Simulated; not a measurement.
The input, for the program:

```yaml
crystal:
  periodic: [false, false, false]
  atoms:
    - {symbol: C, position_ang: [0.000000, 0.000000, 0.038407]}
    - {symbol: C, position_ang: [0.000000, 0.000000, -1.141383]}
    - {symbol: H, position_ang: [0.000000, 0.000000, 1.102977]}
basis:
  gaussian: {orbitals: "6-31G*"}
magnetization: {spin_polarized: true, initial_magnetization: 1}
hamiltonian: {xc: {name: wB97M-V}}
output: {orbitals: {seedname: orbitals}}
```

```sh
$ dft run in.yaml --threads 1 --pin off --events-out ev --progress --plain --max-ram 2880MiB --backend cpu
```

(1) Roughly how long does this take on 1 thread of AMD EPYC 7R13, shared host, and how much host memory?

```
  # Of w^i u^j: cxij and so on, Table III.
  gx(w, u) = 1 - cx + cx01*u + cx10*w
  gss(w, u) = css00 + css04*u^4 + css10*w + css20*w^2 + css43*w^4*u^3
  gos(w, u) = cos00 + cos10*w + (cos20 + cos21*u)*w^2 + (cos60 + cos61*u)*w^6
      + integral(e_c_pw_mod_opposite_spin*gos(b97_w_opposite, b97_u_opposite)) + vv10(b, c)
320 factors; integrals over basis functions are off by at most 5.5e-4 eV
73 factors; integrals over basis functions are off by at most 2.2e-5 eV
mean field evaluation 1: about -2082.0949 eV, gradient 1.6e1 eV
mean field evaluation 2: about -2082.8577 eV, gradient 1.1e1 eV
mean field evaluation 4: about -2083.4676 eV, gradient 9.7e-1 eV
mean field evaluation 8: about -2083.4947 eV, gradient 6.6e-2 eV
mean field evaluation 16: about -2083.4949 eV, gradient 1.2e-5 eV
mean field -2083.49489796 eV, -76.5670252563 hartree, gradient 1.2e-5 eV, S^2 0.773034; 1 other end points of the search recorded, 0 dependent functions left out
reference -2083.49491569 eV, -76.5670259081 hartree; 7, 6 occupied and 25, 26 virtual orbitals, 320 factors
Total energy: -2083.49491569 eV, -76.5670259081 hartree
```

Results:

(1) 1.2 s wall and 0.18 GiB.
